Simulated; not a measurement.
Two isomers of C5H8: A = `C=C/C=C/C`, B = `CC#CCC`.

Computed with an electronic-structure code on PBE0-D4/def2-TZVP structures; ΔE is electronic, products minus reactants. CCSD(T)/CBS adds triple-zeta CCSD(T) − MP2 to the extrapolated MP2 energy (def2 sets, frozen cores). DFT in def2-TZVPP. B3LYP here is the variant with VWN-RPA as its local correlation; programs differ in this. Each species was taken in one conformer, which may not be the lowest.

A:

Z-matrix (Å, degrees):
```
C
C 1 1.487
H 1 1.092 2 111.5
H 1 1.095 2 111.1 3 -120.8
H 1 1.095 2 111.1 3 120.8
C 2 1.335 1 125.1 3 -0.1
H 2 1.089 1 116.6 3 180.0
C 6 1.447 2 124.0 1 -180.0
H 6 1.089 2 119.3 1 0.0
C 8 1.333 6 124.5 2 180.0
H 8 1.088 6 116.3 2 -0.0
H 10 1.083 8 121.6 6 180.0
H 10 1.085 8 121.3 6 0.0
```

B:

```xyz
13

C     1.425    1.067   -2.082
C     0.709    0.295   -1.084
C     0.117   -0.350   -0.259
C    -0.606   -1.105    0.753
C    -1.179   -0.222    1.858
H     2.489    0.819   -2.083
H     1.332    2.139   -1.890
H     1.035    0.872   -3.084
H    -1.413   -1.668    0.272
H     0.066   -1.853    1.189
H    -0.385    0.323    2.370
H    -1.876    0.510    1.446
H    -1.712   -0.827    2.595
```

Q: Which isomer does CCSD(T)/CBS put lower? Give the gap. (Estimate.)

A: the program gave: A, by 48.7 kJ/mol.

Q: Give E(B) − E(A) in kJ/mol with BLYP-D4, HF/def2-TZVPP, B3LYP-D4, r2SCAN-D4, CCSD(T)/def2-TZVPP, PBE-D4, ωB97M-V. (Estimate.)

A: Computed: BLYP-D4 60.6, HF/def2-TZVPP 44.9, B3LYP-D4 56.5, r2SCAN-D4 57.2, CCSD(T)/def2-TZVPP 49.0, PBE-D4 57.1, ωB97M-V 46.4. None reverses the order clearly.

Q: Does the order hold for the free energy at 298.15 K (harmonic terms from PBE0-D4)? (Best estimate.)

A: Computed: Yes: G(B) − G(A) = +42.2 kJ/mol, for one conformer each. Modes under 60 cm⁻¹, often nearly free rotors, make the harmonic entropy too high.

Largest T1 diagnostic: 0.011.

From PBE to PBE0 (25 % exact exchange), in def2-TZVPP and without D4, E(B) − E(A) moves by −4.0 kJ/mol. Leaving LDA and LC-ωPBE aside and taking each functional with its dispersion term where it has one, the values, not all of them listed here, spread over 17.6 kJ/mol, from PBE-QIDH to BLYP-D4.

Wall-clock times of runs on species here (13 atoms): BLYP-D4/def2-TZVPP single point (2 runs), 1.8 to 2 s each; PBE0-D4/def2-TZVPP single point (2 runs), 2.1 to 2.4 s each; r2SCAN-D4/def2-TZVPP single point (2 runs), 3.3 to 4.1 s each; B97M-V/def2-TZVPP single point (2 runs), 5.5 to 8.5 s each; PBE0-D4/def2-TZVP relaxation (2 runs), 17 to 23 s each; PBE0-D4/def2-TZVP vibrational analysis (2 runs), 2.5 to 2.7 min each. They ran on 4 threads of Arm Neoverse V1 or Intel Xeon Platinum 8488C (where recorded). Some hosts were shared, and the program was a development build.
